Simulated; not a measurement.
Calculated with an electronic-structure code (gas phase, PBE0-D4/def2-TZVP geometries, no zero-point term in ΔE). CCSD(T)/CBS adds triple-zeta CCSD(T) − MP2 to the extrapolated MP2 energy (def2 sets, frozen cores). This one scheme is used for every species. DFT in def2-TZVPP. B3LYP here is the variant with VWN-RPA as its local correlation; programs differ in this. One conformer a species, not always the lowest.

`CC(O)(F)S` + NH₃ → `CC(N)(O)S` + H–F  (substitution at a C–F bond)

(1) Is it downhill or uphill in electronic energy at CCSD(T)/CBS, and by how much? (An estimate is asked.)

(2) What do these levels give: PBE-D4, r2SCAN-D4, B3LYP-D4, ωB97X-V, PBE, MP2/CBS(def2)? (Best estimate.)

Largest T1 diagnostic among the species: 0.012.

Answers

(1) Computed: Nearly level: ΔE = +0.2 kJ/mol.

(2) The program gave: PBE-D4 11.5, r2SCAN-D4 16.9, B3LYP-D4 12.6, ωB97X-V 13.5, PBE 16.6, MP2/CBS(def2) -8.0 kJ/mol.

From PBE to PBE0 (25 % exact exchange), in def2-TZVPP and without D4, ΔE moves by −4.5 kJ/mol. The D4 term adds −8.2 kJ/mol with B3LYP and −4.4 kJ/mol with PBE0; it sums over pairs of atoms, weighted by their polarisabilities, and B3LYP, whose exchange is more repulsive, gets the larger term.

Wall times of runs on species here (2 to 12 atoms): PBE0-D4/def2-TZVPP single point (4 runs), 0.15 to 2.7 s each; CCSD(T)/def2-TZVPP single point (4 runs), 0.25 s to 2.8 min each. They ran on 2 to 4 threads of AMD EPYC 7R13 or Arm Neoverse V2 (where recorded). Some hosts were shared, so the times are rough. The program was a development build.
